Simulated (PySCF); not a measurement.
Start geometry of `CC[C@H](F)C[NH3+]` from GFN2-xTB (Å):
```
atom  x, y, z in Å
C1     2.0268    0.0441    0.6996
C2     1.3298   -0.7173   -0.4229
C3    -0.0601   -0.1860   -0.7595
F4     0.0158    1.1192   -1.2251
C5    -1.0182   -0.1200    0.4346
N6    -2.2435    0.6185    0.0128
H7     3.0652   -0.2679    0.7479
H8     1.5796   -0.1566    1.6699
H9     2.0085    1.1134    0.5047
H10    1.9295   -0.6368   -1.3306
H11    1.2404   -1.7744   -0.1723
H12   -0.4986   -0.7650   -1.5831
H13   -1.2734   -1.1201    0.7821
H14   -0.5418    0.4395    1.2416
H15   -2.7799    0.0817   -0.6822
H16   -1.9334    1.4977   -0.4367
H17   -2.8536    0.8421    0.8082
```

What comes out of this run: PBE0-D3(BJ)/def2-SVP geometry optimisation, gas phase in PySCF?

```
atom  x, y, z in Å
C1     2.1250    0.2664    0.2544
C2     1.2640   -0.5085   -0.7303
C3    -0.1979   -0.1192   -0.7429
F4    -0.3435    1.2427   -0.9912
C5    -0.9234   -0.3500    0.5727
N6    -2.2493    0.3367    0.4972
H7     3.1773   -0.0281    0.1422
H8     1.8558    0.0775    1.3056
H9     2.0624    1.3480    0.0682
H10    1.6335   -0.3529   -1.7559
H11    1.3242   -1.5955   -0.5525
H12   -0.7213   -0.6490   -1.5596
H13   -1.0811   -1.4157    0.7857
H14   -0.3766    0.1093    1.4071
H15   -2.8955   -0.1320   -0.1511
H16   -2.0845    1.2870    0.1252
H17   -2.7166    0.4115    1.4085
```

The energy falls by 0.049 eV over 5 energy and gradient evaluations, the largest force component goes from 0.0134 to 4.1e-04 Eh/bohr, and the atoms move by 0.102 Å rms after alignment. Among the bonds, C2–C3, C1–H7, C1–H8 and C2–H11 change most and about equally (-0.013 to +0.014 Å). Bonds longer at the end by more than 0.005 Å: 8 of 16; shorter: 2. Among the angles that change most is H10–C2–H11, from 107.9° to 105.7°. Rotational constants go from 5812, 2173, 1924 to 5948, 2153, 1936 MHz. The orientation of the end geometry is arbitrary; only internal coordinates are fixed.

The run used 139 basis functions and 32 SCF cycles in all.

Stationary, but not proved a minimum.

One conformer stands for the species.

Time and hardware: the PBE0-D3(BJ)/def2-SVP geometry optimisation behind this (17 atoms in its input) needed 36 s on one thread (processor not recorded).
